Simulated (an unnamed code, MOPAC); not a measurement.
Process, species as SMILES: OO (H2O2) [hydrogen peroxide] + [H][H] (H2) -> 2 O (H2O)

Wanted: energy of full hydrogenation (enthalpy at 298 K), in kcal/mol. Set-up: spin-orbit terms left out; six Cartesian d functions in 6-31G* and its kin unless marked 5d; dispersion terms only where a functional's name holds one; non-relativistic. First-principles rows: single points at B3LYP-D3(BJ) geometries (unnamed code), with unscaled harmonic terms from B3LYP/6-31G* at its own minima. Semi-empirical rows: MOPAC heats of formation at their own minima for 298 K.

```json
[
 {"species": "OO (H2O2)", "coefficient": "-1", "E at B3LYP/6-31G* (unnamed code), Eh": "-151.53311", "E at wB97X-V/def2-TZVPD (unnamed code), Eh": "-151.56390", "H(298 K) - E, kcal/mol": "19.11", "heat of formation at PM6 (MOPAC), kcal/mol": "-24.01"},
 {"species": "[H][H] (H2)", "coefficient": "-1", "E at B3LYP/6-31G* (unnamed code), Eh": "-1.17549", "E at wB97X-V/def2-TZVPD (unnamed code), Eh": "-1.17238", "H(298 K) - E, kcal/mol": "8.44", "heat of formation at PM6 (MOPAC), kcal/mol": "-25.73"},
 {"species": "O (H2O)", "coefficient": "+2", "E at B3LYP/6-31G* (unnamed code), Eh": "-76.40884", "E at wB97X-V/def2-TZVPD (unnamed code), Eh": "-76.43464", "H(298 K) - E, kcal/mol": "15.65", "heat of formation at PM6 (MOPAC), kcal/mol": "-54.31"}
]
```

Measured values: Active Thermochemical Tables 1.112 (ions: stationary electron), as tabulated in the package chemicals; they hold spin-orbit and core effects, anharmonicity.  Value to compare with, the measured value: -83.2 kcal/mol. 1 Eh = 627.5095 kcal/mol.

### Question
Compute it at each level from the table, and compare with the measured value.

### Answer

- B3LYP/6-31G*: the sum of coefficient times E is -0.10908 Eh, or -68.45 kcal/mol; the thermal terms add 3.75. Result: -64.7 kcal/mol. Its error against the measured value is 18.5 kcal/mol.
- wB97X-V/def2-TZVPD: the sum of coefficient times E is -0.13300 Eh, or -83.46 kcal/mol; the thermal terms add 3.75. Result: -79.7 kcal/mol. Its error against the measured value is 3.5 kcal/mol.
- PM6: the sum of coefficient times heat of formation is -58.88 kcal/mol; it needs no thermal term. Its error against the measured value is 24.3 kcal/mol.
